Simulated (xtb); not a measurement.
# CH3FO3S (SMILES O=S(=O)(O)CF) at GFN1-xTB

Aim: the vertical ionisation energy of CH3FO3S at GFN1-xTB, from 2 runs. 

The calculation is run with xtb 6.7.1.

20 further runs of the same task are left out: 20 set aside as unsound or not needed.

## (1) The system as given

CH3FO3S: 9 atoms, total charge 0, spin state singlet. SMILES: `O=S(=O)(O)CF`. Geometry: relaxed at GFN2-xTB. This is one conformer, not always the lowest.

Bond lengths: O1–S2 1.430 Å, S2–O3 1.417 Å, S2–O4 1.596 Å, S2–C5 1.831 Å, C5–F6 1.349 Å, O4–H7 0.959 Å, C5–H8 1.089 Å, C5–H9 1.089 Å. Some angles: O1–S2–O3 120.0°, O1–S2–O4 107.6°, O1–S2–C5 107.6°, O3–S2–O4 109.4°, O3–S2–C5 109.6°, O4–S2–C5 100.8°, S2–C5–F6 107.0°, S2–O4–H7 109.8°, S2–C5–H8 109.0°, S2–C5–H9 109.0°.

## (2) Energy and forces at GFN1-xTB

xtb.inp reads:

```
$chrg 0
$spin 0
$end
```

start.xyz reads:

```xyz
9
CH3FO3S
O      0.03725000    -1.75635000    -0.57629000
S      0.58170000    -0.54009000    -0.05686000
O      1.67413000    -0.57985000     0.84472000
O      0.95090000     0.39336000    -1.29803000
C     -0.79588000     0.40823000     0.68868000
F     -0.38237000     1.68751000     0.79365000
H      0.59519000     0.01727000    -2.10526000
H     -1.65947000     0.35702000     0.02726000
H     -1.00145000     0.01289000     1.68214000
```

Run with:

```bash
$ xtb -I xtb.inp --gfn 1 --grad -- start.xyz | tee run.log
```

Output, shortened:

```text
* xtb version 6.7.1
[...]
          :  # basis functions                  36          :
[...]
          :  # electrons                        38          :
[...]
          :  Hamiltonian                  GFN1-xTB          :
[...]
          :  net charge                          0          :
          :  unpaired electrons                  0          :
[...]
   *** convergence criteria satisfied after 12 iterations ***
[...]
         ::                     SUMMARY                     ::
         :::::::::::::::::::::::::::::::::::::::::::::::::::::
         :: total energy             -26.561609079262 Eh    ::
         :: gradient norm              0.026495503727 Eh/a0 ::
         :: HOMO-LUMO gap              7.613368305775 eV    ::
         ::.................................................::
         :: SCC energy               -26.695181027664 Eh    ::
         :: -> electrostatic           0.106750663567 Eh    ::
         :: repulsion energy           0.136509177826 Eh    ::
         :: dispersion energy         -0.002937229424 Eh    ::
         :: halogen bond corr.         0.000000000000 Eh    ::
         :: add. restraining           0.000000000000 Eh    ::
         :: total charge              -0.000000000000 e     ::
         :::::::::::::::::::::::::::::::::::::::::::::::::::::
[...]
        19        2.0000           -0.5135247             -13.9737 (HOMO)
        20                         -0.2337386              -6.3604 (LUMO)
[...]
     #   Z sym  total        # sym  WBO       # sym  WBO       # sym  WBO
 ---------------------------------------------------------------------------
     1   8 O    2.076 --     2 S    1.719     3 O    0.138
     2  16 S    5.330 --     3 O    1.789     1 O    1.719     4 O    1.076
                             5 C    0.711
     3   8 O    2.139 --     2 S    1.789     1 O    0.138     5 C    0.105
     4   8 O    2.147 --     2 S    1.076     7 H    0.824
     5   6 C    3.862 --     8 H    0.969     9 H    0.964     6 F    0.961
                             2 S    0.711     3 O    0.105
     6   9 F    1.059 --     5 C    0.961
     7   1 H    0.854 --     4 O    0.824
     8   1 H    1.012 --     5 C    0.969
     9   1 H    1.007 --     5 C    0.964
 ---------------------------------------------------------------------------
[...]
          | TOTAL ENERGY              -26.561609079262 Eh   |
          | GRADIENT NORM               0.026495503727 Eh/α |
          | HOMO-LUMO GAP               7.613368305775 eV   |
           -------------------------------------------------
[...]
```

Standard error:

```text
normal termination of xtb
```

Run time: 0.043 s. Hardware: 1 thread of Intel Xeon Platinum 8488C (Sapphire Rapids), shared host.

## (3) The doublet cation at the same level

struc.tmol reads:

```
$coord
      0.070392298142     -3.319020478986     -1.089030268361  o
      1.099253686695     -1.020622182649     -0.107449827446  s
      3.163647197020     -1.095757693364      1.596289451994  o
      1.796940571907      0.743342668383     -2.452921201548  o
     -1.503995228067      0.771442895856      1.301416587507  c
     -0.722574578273      3.188931732567      1.499781138809  f
      1.124746092116      0.032635570172     -3.978364821130  h
     -3.135943812033      0.674670021014      0.051513934157  h
     -1.892466227506      0.024358569746      3.178783903278  h
$end
```

Run with:

```bash
$ xtb struc.tmol --grad --json --gfn 1 -c 1 -u 1 > run.log 2> xtb.err
```

Output, shortened:

```text
* xtb version 6.7.1
[...]
          :  # basis functions                  36          :
[...]
          :  # electrons                        37          :
[...]
          :  Hamiltonian                  GFN1-xTB          :
[...]
          :  net charge                          1          :
          :  unpaired electrons                  1          :
[...]
   *** convergence criteria satisfied after 14 iterations ***
[...]
         ::                     SUMMARY                     ::
         :::::::::::::::::::::::::::::::::::::::::::::::::::::
         :: total energy             -25.916823793170 Eh    ::
         :: gradient norm              0.112335801042 Eh/a0 ::
         :: HOMO-LUMO gap              7.710899520961 eV    ::
         ::.................................................::
         :: SCC energy               -26.050395741568 Eh    ::
         :: -> electrostatic           0.208188851306 Eh    ::
         :: repulsion energy           0.136509177821 Eh    ::
         :: dispersion energy         -0.002937229424 Eh    ::
         :: halogen bond corr.         0.000000000000 Eh    ::
         :: add. restraining           0.000000000000 Eh    ::
         :: total charge               1.000000000000 e     ::
         :::::::::::::::::::::::::::::::::::::::::::::::::::::
[...]
        19        1.0000           -0.7758729             -21.1126 (HOMO)
        20                         -0.4925025             -13.4017 (LUMO)
[...]
          | TOTAL ENERGY              -25.916823793170 Eh   |
          | GRADIENT NORM               0.112335801042 Eh/α |
          | HOMO-LUMO GAP               7.710899520961 eV   |
           -------------------------------------------------
[...]
```

Standard error:

```text
normal termination of xtb
```

Wall time 0.055 s (1 thread of Intel Xeon Platinum 8488C (Sapphire Rapids), shared host).

## (4) Outcome

Level: GFN1-xTB.

| quantity | value |
| --- | --- |
| singlet CH3FO3S: total energy | -26.56161 Eh |
| singlet CH3FO3S: dipole moment | 4.40 D |
| singlet CH3FO3S: HOMO energy | -13.97 eV |
| singlet CH3FO3S: LUMO energy | -6.36 eV |
| singlet CH3FO3S: HOMO–LUMO gap | 7.61 eV |
| singlet CH3FO3S: dispersion energy | -7.71 kJ/mol |
| singlet CH3FO3S: largest force on an atom | 0.886 eV/Å |
| doublet cation: total energy | -25.91682 Eh |
| doublet cation: HOMO energy (partly filled) | -21.11 eV |
| doublet cation: LUMO energy | -13.40 eV |
| doublet cation: dispersion energy | -7.71 kJ/mol |
| doublet cation: largest force on an atom | 3.614 eV/Å |
| vertical ionisation energy (to the doublet cation) | 17.546 eV |

In words: Removing an electron at fixed nuclei costs 17.55 eV (405 kcal/mol). The largest force (singlet CH3FO3S) is 0.89 eV/Å: the shape isn't a stationary point for this species at this level. xTB total energies overstate such differences by several eV unless an empirical shift is taken off; none is applied here. Mulliken charges (singlet CH3FO3S) run from -0.42 on O4 to +0.56 on S2.
